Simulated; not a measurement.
A run for the program: R-CCSD(T)/aug-cc-pVDZ on CHN (SMILES C#N).

Input:
```yaml
crystal:
  periodic: [false, false, false]
  atoms:
    - {symbol: C, position_ang: [0.31092880, 1.14180635, 3.10604099]}
    - {symbol: N, position_ang: [0.20450529, 0.51457408, 2.15693987]}
    - {symbol: H, position_ang: [0.41038558, 1.72779514, 3.99264252]}
basis:
  gaussian:
    orbitals: aug-cc-pVDZ
magnetization: {spin_polarized: false}
correlation: {method: ccsd_t, electrons: outside_noble_gas}
scf: {lower_state_search: off}
```

Give the final energy of this run.

-93.2022 hartree (reference determinant -92.8882, T1 diagnostic 0.014).
